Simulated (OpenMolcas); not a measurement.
# A workflow on triplet H2S, part 2 of 2

OpenMolcas 26.06. The steps go on from the part before.

## (5) The energy at SC-NEVPT2(2,2)/3-21G (run 4)

The input, step4.inp:

```
* H2S NEVPT2
&GATEWAY
BASLIB=$CurrDir
COORD
3
angstrom
S        0.495500      -0.280600       0.243900
H        0.097900       0.997700       0.162400
H       -0.593400      -0.717100      -0.406300
BASIS=3-21G
GROUP=NoSym
&SEWARD
&RASSCF
FILEORB=$CurrDir/step2.RasOrb
SPIN=3
NACTEL=2 0 0
INACTIVE=8
RAS2=2
ORBLISTING=Nothing
&CASPT2
SC-NEVPT2
FROZEN=5
```

The basis set 3-21G is read from a file made from the Basis Set Exchange's data (not shown).

On the command line:

```bash
export MOLCAS_MEM=1860
pymolcas step4.inp > step4.log
```

The program printed:

```text
--- Start Module: gateway ---

                                              &GATEWAY

                       available to each process: 1.9 GB of memory, 1 thread

 Basis Set     1 Label: S.3-21G
 Basis set is read from library:.
 basistype.tbl is not found

 Basis Set     2 Label: H.3-21G
 Basis set is read from library:.
 basistype.tbl is not found

++    Symmetry information:
      ---------------------

                    Character Table for C1

                             E
                    a        1  x, y, xy, Rz, z, xz, Ry, yz, Rx, I
--

++    Basis set information:
      ----------------------

      Basis set label: S.3-21G.........

      Electronic valence basis set:
      ------------------
      Associated Effective Charge  16.000000 au
      Associated Actual Charge     16.000000 au
      Nuclear Model: Point charge

      Shell  nPrim  nBasis  Cartesian Spherical Contaminant
         s       9       4        X
         p       6       3        X

      Basis set label: H.3-21G.........

      Electronic valence basis set:
      ------------------
      Associated Effective Charge   1.000000 au
      Associated Actual Charge      1.000000 au
      Nuclear Model: Point charge

      Shell  nPrim  nBasis  Cartesian Spherical Contaminant
         s       3       2        X
--

++    Molecular structure info:
      -------------------------

                    ************************************************
                    **** Cartesian Coordinates / bohr, angstrom ****
                    ************************************************

     Center  Label                x              y              z                     x              y              z
        1      S1               0.936359      -0.530257       0.460904              0.495500      -0.280600       0.243900
        2      H2               0.185004       1.885380       0.306892              0.097900       0.997700       0.162400
        3      H3              -1.121363      -1.355123      -0.767796             -0.593400      -0.717100      -0.406300

                    ***************************************
                    *    InterNuclear Distances / bohr    *
                    ***************************************

               1 S1            2 H2            3 H3
    1 S1       0.000000
    2 H2       2.534474        0.000000
    3 H3       2.534626        3.655462        0.000000

                    *******************************************
                    *    InterNuclear Distances / angstrom    *
                    *******************************************

               1 S1            2 H2            3 H3
    1 S1       0.000000
    2 H2       1.341186        0.000000
    3 H3       1.341266        1.934387        0.000000

                    **************************************
                    *    Valence Bond Angles / degree    *
                    **************************************
                          Atom centers                 Phi
                      2 H2       1 S1       3 H3        92.30
--

            Nuclear Potential Energy             12.89907948 au

--- Stop Module: gateway /rc=_RC_ALL_IS_WELL_ ---

--- Start Module: seward ---

                                              &SEWARD

                       available to each process: 1.9 GB of memory, 1 thread

               SEWARD will generate:
                  Multipole Moment integrals up to order  2
                  Kinetic Energy integrals
                  Nuclear Attraction integrals (point charge)
                  One-Electron Hamiltonian integrals
                  Velocity integrals
                  Orbital angular momentum around (  0.8531  -0.4831   0.4199 )
                  Velocity quadrupole around (  0.8531  -0.4831   0.4199 )
                  Two-Electron Repulsion integrals

                   Integrals are discarded if absolute value <: 1.00E-14
                   Integral cutoff threshold is set to       <: 1.00E-16

            Nuclear Potential Energy             12.89907948 au

      Basis set specifications :
      Symmetry species         a
      Basis functions           17

--- Stop Module: seward /rc=_RC_ALL_IS_WELL_ ---

--- Start Module: rasscf ---

                                              &RASSCF

                       available to each process: 1.9 GB of memory, 1 thread

      Header of the ONEINT file:
      --------------------------

      OrdInt status: non-squared

      Cartesian coordinates in angstrom:
      -----------------------------------------------------
      No.  Label        X            Y            Z
      -----------------------------------------------------
       1   S1         0.49550000  -0.28060000   0.24390000
       2   H2         0.09790000   0.99770000   0.16240000
       3   H3        -0.59340000  -0.71710000  -0.40630000
      -----------------------------------------------------
      Nuclear repulsion energy =   12.89907948

++    Wave function specifications:
      -----------------------------

      Number of closed shell electrons          16
      Number of electrons in active shells       2
      Max number of holes in RAS1 space          0
      Max nr of electrons in RAS3 space          0
      Number of inactive orbitals                8
      Number of active orbitals                  2
      Number of secondary orbitals               7
      Spin quantum number                      1.0
      State symmetry                             1
--

++    Orbital specifications:
      -----------------------

      Symmetry species                           1
                                                 a
      Frozen orbitals                            0
      Inactive orbitals                          8
      Active orbitals                            2
      RAS1 orbitals                              0
      RAS2 orbitals                              2
      RAS3 orbitals                              0
      Secondary orbitals                         7
      Deleted orbitals                           0
      Number of basis functions                 17
--

++    CI expansion specifications:
      ----------------------------

      Number of CSFs                             1
      Number of determinants                     1
      Number of root(s) required                 1
      Root chosen for geometry opt.              1
      CI root used                               1

      highest root included in the CI            1
      max. size of the explicit Hamiltonian      1
--

++    Optimization specifications:
      ----------------------------

      RASSCF algorithm: Conventional
      Maximum number of macro iterations       200
      Maximum number of SX iterations          100
      Threshold for RASSCF energy            1.000E-08
      Threshold for max MO rotation          1.000E-01
      Threshold for max BLB element          1.000E-04
      Level shift parameter                  5.000E-01
      Make Quasi-Newton update
--

      The MO-coefficients are taken from the file:
      step2.RasOrb
      Title: RASSCF average (pseudo-natural) orbitals

      Total molecular charge    0.00

      ************************************************************************************************************************
      *                                            Wave function control section                                             *
      ************************************************************************************************************************

                                         RASSCF iterations: Energy and convergence statistics
                                         ----------------------------------------------------

          iter iter root      energy       change     param      element    value   shift minimum  type update hh:mm:ss
 Nr of preliminary CI iterations:   1
        1   1    2    1  -396.47501511    0.00E+00  -1.18E-05   10  11 1 -5.90E-06   0.34   0.00    SX    NO    0:00:00
        2   1    2    1  -396.47501511   -1.92E-10  -1.19E-05   10  11 1 -5.95E-06   0.34   0.00    SX    NO    0:00:00
        3   1    2    1  -396.47501511   -1.67E-10  -1.19E-05   10  11 1 -5.98E-06   0.34   0.00    SX    NO    0:00:00
        4   1    2    1  -396.47501511   -1.64E-10  -1.20E-05   10  11 1 -5.99E-06   0.34   0.00    SX    NO    0:00:00
      Convergence after  4 iterations
        5   1    2    1  -396.47501511   -1.63E-10  -1.20E-05   10  11 1 -6.01E-06   0.34   0.00    SX    NO    0:00:00

      ************************************************************************************************************************
                                                      Wave function printout:
                       occupation of active orbitals, and spin coupling of open shells (u,d: Spin up or down)
      ************************************************************************************************************************

      Note: transformation to natural orbitals
      has been made, which may change the order of the CSFs.

      printout of CI-coefficients larger than  0.05 for root  1
      energy=    -396.475015
      conf/sym  11     Coeff  Weight
             1  uu   1.00000 1.00000

      Natural orbitals and occupation numbers for root  1
      sym 1:   1.000000   1.000000

      ************************************************************************************************************************
      *                                                    Final results                                                     *
      ************************************************************************************************************************

++    Final optimization conditions:
      ------------------------------

      Average CI energy                            -396.47501511
      RASSCF energy for state  1                   -396.47501511
      Super-CI energy                                -0.00000000
      RASSCF energy change                           -0.00000000
      Max change in MO coefficients               1.474E-05
      Max non-diagonal density matrix element    -1.196E-05
      Maximum BLB matrix element                 -6.011E-06
      (orbital pair  10,  11 in symmetry   1)
      Norm of electronic gradient            7.146E-06
--

      Final state energy(ies):
      ------------------------

::    RASSCF root number  1 Total energy:   -396.47501511
      Von Neumann Entropy (Root   1) =  1.00000

      Mulliken population analysis for root number:  1
      -----------------------------------------------

++    Molecular charges:
      ------------------

      Mulliken charges per centre
      ---------------------------

                S1      H2      H3
      Total   15.7996  1.1033  1.0971

      N-E      0.2004 -0.1033 -0.0971

      Total electronic charge=   18.000000

      Total            charge=   -0.000000
--

      Expectation values of various properties for root number:  1
      -----------------------------------------------------------

++    Molecular properties:
      ---------------------

      Charge (e):
                      =   -0.0000
      Dipole Moment (debye):
      Origin of the operator (angstrom)=    0.4514   -0.2556    0.2222
                   X= -4.9427E-01               Y=  2.5611E-01               Z= -2.4587E-01           Total=  6.0857E-01
      Quadrupole Moment (debye*angstrom):
      Origin of the operator (angstrom)=    0.4514   -0.2556    0.2222
                  XX= -1.6322E+01              XY=  3.6136E-01              XZ= -1.4205E+00              YY= -1.6834E+01
                  YZ= -1.4143E-01              ZZ= -1.4487E+01
      In traceless form (debye*angstrom)
                  XX= -6.6125E-01              XY=  5.4204E-01              XZ= -2.1308E+00              YY= -1.4297E+00
                  YZ= -2.1215E-01              ZZ=  2.0909E+00
--

      Mulliken spin population analysis for root number:  1
      ---------------------------------------------------

++    Molecular charges:
      ------------------

      Mulliken spin population per centre
      ---------------------------

                S1      H2      H3
      Total    1.4169  0.2967  0.2864

      Total electronic spin=    2.000000
--

      Average orbitals are written to the RASORB file
      Natural orbitals for root   1 are written to the RASORB.1 file
      Spin density orbitals for root   1 are written to the SPDORB.1 file

--- Stop Module: rasscf /rc=_RC_ALL_IS_WELL_ ---

--- Start Module: caspt2 ---

                                              &CASPT2

                       available to each process: 1.9 GB of memory, 1 thread

 ###############################################################################
 ###    WARNING: User changed nr of frozen orbitals.                         ###
 ###############################################################################

++    Wave function specifications:
      -----------------------------

      Number of closed shell electrons           6
      Number of electrons in active shells       2
      Max number of holes in RAS1 space          0
      Max number of electrons in RAS3 space      0
      Number of inactive orbitals                3
      Number of active orbitals                  2
      Number of secondary orbitals               7
      Spin quantum number                      1.0
      State symmetry                             1
      Number of CSFs                             1
      Number of CASSCF root(s) available         1
      NEVPT2 state passed to geometry opt.       1
      A file JOBMIX will be created
      This is a high spin open shell RHF reference function
--

++    Orbital specifications:
      -----------------------

      Symmetry species                           1
                                                 a
      Frozen orbitals                            5
      Inactive orbitals                          3
      Active orbitals                            2
      Secondary orbitals                         7
      Deleted orbitals                           0
      Number of basis functions                 17
--

++    NEVPT2 specifications:
      ----------------------

      Type of calculation                        SS-NEVPT2
      Internal contraction for energies          partially and strongly contracted
                                                 (PC-NEVPT2 and SC-NEVPT2)
      Denominator threshold for SC-NEVPT2        1.00E-09
      Fock operator                              state-specific
      0th-order Hamiltonian                      DYALL
      IPEA shift                                 0.00
      Real shift                                 0.00
      Imaginary shift                            0.00
      The input orbitals will be transformed to quasi-canonical
--

--------------------------------------------------------------------------------
 Estimated memory requirements:
  POLY3 :                   250042
  RHS:                      250660
  SIGMA :                   250672
  PRPCTL:                        0
 Available workspace:    232491961

++ NEVPT2 computation for group   1

********************************************************************************
 Multi-State initialization phase begins for group   1
--------------------------------------------------------------------------------
********************************************************************************
 Compute H0 matrices for state    1
--------------------------------------------------------------------------------
--------------------------------------------------------------------------------
 H0 matrices have been computed.

********************************************************************************
  NEVPT2 EQUATION SOLUTION
--------------------------------------------------------------------------------
 ###############################################################################
 ###    Location: AixRd                                                      ###
 ###    File: LUCIEX                                                         ###
 ###    Premature abort while reading buffer from disk                       ###
 ###    End of file reached                                                  ###
 ###############################################################################
 ###############################################################################

--- Stop Module: caspt2 /rc=-6 ---

.########################.
.# Non-zero return code #.
.########################.

    Timing: Wall=1.58 User=1.13 System=0.43
```

Wall time 1.9 s (1 thread of Arm Neoverse V1, shared host); peak memory 0.37 GiB.

The run ended with an error.

## (6) A single-point energy at MRCI(2,2)/3-21G (run 5)

The input, step5.inp:

```
>>> EXPORT MOLCAS_PRINT=2

&GATEWAY
 BasLib=$CurrDir
 Coord
 3
 angstrom
 S        0.495500      -0.280600       0.243900
 H        0.097900       0.997700       0.162400
 H       -0.593400      -0.717100      -0.406300
 Basis=3-21G
 Group=NoSym

&SEWARD

&RASSCF
 FileOrb=$CurrDir/step2.RasOrb
 Spin=3
 Nactel=2 0 0
 Inactive=8
 Ras2=2
 OrbListing=Nothing

&MOTRA
 LumOrb
 Frozen=5

&GUGA
 Electrons=8
 Spin=3
 Inactive=3
 Active=2
 CIAll=1

&MRCI
 SDCI
```

The basis set 3-21G is read from a file made from the Basis Set Exchange's data (not shown).

On the command line:

```bash
export MOLCAS_MEM=1860
pymolcas step5.inp > step5.log
```

The program printed, cut to the lines that bear on the results:

```text
--- Start Module: gateway ---
[...]
--- Stop Module: gateway /rc=_RC_ALL_IS_WELL_ ---
[...]
      Basis functions           17
[...]
      Number of active orbitals                  2
[...]
      Spin quantum number                      1.0
[...]
      Active orbitals                            2
[...]
      Number of CSFs                             1
[...]
      Number of root(s) required                 1
[...]
      Convergence after  4 iterations
[...]
      printout of CI-coefficients larger than  0.05 for root  1
      energy=    -396.475015
      conf/sym  11     Coeff  Weight
             1  uu   1.00000 1.00000
      Natural orbitals and occupation numbers for root  1
      sym 1:   1.000000   1.000000
      ************************************************************************************************************************
      *                                                    Final results                                                     *
[...]
::    RASSCF root number  1 Total energy:   -396.47501511
[...]
      Dipole Moment (debye):
      Origin of the operator (angstrom)=    0.4514   -0.2556    0.2222
                   X= -4.9427E-01               Y=  2.5611E-01               Z= -2.4587E-01           Total=  6.0857E-01
      Quadrupole Moment (debye*angstrom):
[...]
      *** WARNING: Default frozen orbitals is overwritten by user input.
      *** Default values:   5
[...]
--- Start Module: guga ---
[...]
--- Stop Module: guga /rc=_RC_ALL_IS_WELL_ ---
--- Start Module: mrci ---
[...]
       (But an ACPF correction will be computed)
       USE THE DEFAULT ACPF G-VALUE GFAC=  0.25000000000000000
[...]
                      CI ENERGY:  -396.54104326
[...]
                ACPF CORRECTION:    -0.00222298
[...]
      Total electronic charge=   18.000000
      Total            charge=   -0.000000
[...]
     ACPF CORRECTION:     -0.00222298
[...]
  CI State   1     Total energy:   -396.54104326     QDav:     -0.00299762     QACPF:     -0.00222298
[...]
--- Stop Module: mrci /rc=_RC_ALL_IS_WELL_ ---
[...]
```

Wall time 1.9 s (1 thread of Arm Neoverse V1, shared host); peak memory 0.37 GiB.

## (7) Results

The summary covers parts 1 to 2.

```
                                                quantity                value
                          run 1, UHF/3-21G: total energy        -396.47787 Eh
                         run 1, UHF/3-21G: dipole moment               0.63 D
    run 1, UHF/3-21G: HOMO energy (highest over α and β)             -3.87 eV
     run 1, UHF/3-21G: LUMO energy (lowest over α and β)             -0.74 eV
                                  run 1, UHF/3-21G: ⟨S²⟩                2.014
                  run 2, CASSCF(2,2)/3-21G: total energy        -396.47502 Eh
run 2, CASSCF(2,2)/3-21G: dipole moment (CASSCF density)               0.61 D
                  run 3, CASPT2(2,2)/3-21G: total energy        -396.52589 Eh
run 3, CASPT2(2,2)/3-21G: dipole moment (CASSCF density)               0.61 D
                    run 5, MRCI(2,2)/3-21G: total energy        -396.54104 Eh
  run 5, MRCI(2,2)/3-21G: dipole moment (CASSCF density)               0.61 D
                             run 4, SC-NEVPT2(2,2)/3-21G  no result (crashed)
```

What this shows: Mulliken charges (run 1, UHF/3-21G) run from -0.10 on H2 to +0.20 on S1; they depend strongly on the basis. Mulliken charges (run 2, CASSCF(2,2)/3-21G) run from -0.10 on H2 to +0.20 on S1. 1 of the 5 runs did not end normally.
